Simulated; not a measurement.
# HgI2 (Cmc2₁, No. 36)

Method: r²SCAN+rVV10 (plane waves, PAW).

Settings: plane-wave cutoff 560 eV, 8×8×4 k mesh (along the axes of the cell as run), Fermi–Dirac smearing 0.01 eV, scalar-relativistic PAW data made under PBE.

Cell (relaxed at this level):

Space group Cmc2₁ (No. 36); a = 4.5918 Å, b = 7.4461 Å, c = 13.7844 Å, α = β = γ = 90.00°

```
atom  site  symmetry       x       y       z
----  ----  --------  ------  ------  ------
Hg      4a       m..  0.0000  0.3470  0.0039
I       4a       m..  0.0000  0.0893  0.1376
I       4a       m..  0.0000  0.3957  0.3703
```
(The calculation used a cell of 6 atoms; values per cell refer to that cell.)

* **band gap**: 2.08 eV
* **smallest direct gap on the k points sampled**: 2.31 eV
* **Γ–Γ gap**: 2.46 eV

Spin–orbit coupling is not included; with these elements it can move the gap by several tenths of an eV or more.

The computed numbers hold no vibrational or temperature effects.

Computing time: about 8 core-minutes (a rough figure).
